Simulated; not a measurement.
Molecule: C3H11NOSi, net charge 0, singlet state. SMILES: CCCO[SiH2]N
Structure (B3LYP-D3(BJ)/def2-TZVP minimum search):
```
C
H 1 1.0979
H 1 1.0979 2 107.30
O 1 1.4215 2 110.03 3 119.69
C 1 1.5175 2 109.88 3 -119.43
H 5 1.0930 1 108.45 2 -63.32
H 5 1.0930 6 106.70 1 116.64
C 5 1.5258 6 110.41 7 120.01
H 8 1.0907 5 111.11 6 -58.88
H 8 1.0927 9 107.63 5 -122.12
H 8 1.0927 9 107.63 10 -115.76
Si 4 1.6499 1 123.46 2 -59.01
N 12 1.7063 4 112.50 1 180.00
H 13 1.0076 12 120.85 4 73.98
H 13 1.0076 14 111.21 12 150.76
H 12 1.4828 4 108.67 1 60.32
H 12 1.4828 16 110.78 4 119.32
```


Quantity: enthalpy of formation at 298 K (from the atomisation energy, B3LYP-D3(BJ)/def2-TZVP harmonic zero-point and thermal terms from the program, and the atoms' enthalpies of formation in the G2/97 table, which holds older values for B and Si; no spin-orbit terms, and no core term in the frozen-core levels), in eV. Cores are frozen in the correlated levels unless marked. Open shells are spin-unrestricted. No spin-orbit coupling. Non-relativistic. The coupled-cluster limit lacks core correlation, which all-electron functionals hold. Basis-set limits of correlation are two-point, X^-3; Hartree-Fock from the larger set. [CCSD(T)-MP2]/basis is that difference in the basis named.

```csv
level,program,enthalpy of formation at 298 K (eV),minus last row
PBE-D3(BJ)/def2-TZVPD,unnamed code + dftd3,-5.01,-0.75
revPBE-D3(BJ)/def2-TZVPD,unnamed code + dftd3,-3.31,0.95
revPBE-D4/def2-TZVPD,unnamed code + dftd4,-3.52,0.74
B3LYP-D4/def2-TZVPD,unnamed code + dftd4,-4.21,0.05
PBE0/6-31G*,unnamed code,-3.43,0.83
PBE0-D4/def2-TZVPD,unnamed code + dftd4,-4.09,0.17
r2SCAN0-D4/def2-TZVPD,unnamed code + dftd4,-3.31,0.95
CAM-B3LYP-D4/def2-TZVPD,unnamed code + dftd4,-4.58,-0.32
RI-MP2/aug-cc-pV(T+d)Z,unnamed code,-3.58,0.68
"RI-MP2/CBS(cc-pV(T+d)Z,cc-pV(Q+d)Z)",unnamed code,-4.96,-0.70
SCS-MP2/6-31G,unnamed code,7.14,11.40
SCS-MP2/aug-cc-pV(T+d)Z,unnamed code,-3.68,0.58
CCSD(T)/STO-3G,unnamed code,-3.45,0.81
"RI-MP2/CBS(cc-pV(T+d)Z,cc-pV(Q+d)Z)+[CCSD(T)-MP2]/cc-pV(T+d)Z",unnamed code,-4.32,-0.06
"CCSD(T)/CBS(cc-pV(T+d)Z,cc-pV(Q+d)Z)",unnamed code,-4.26,0.00
```
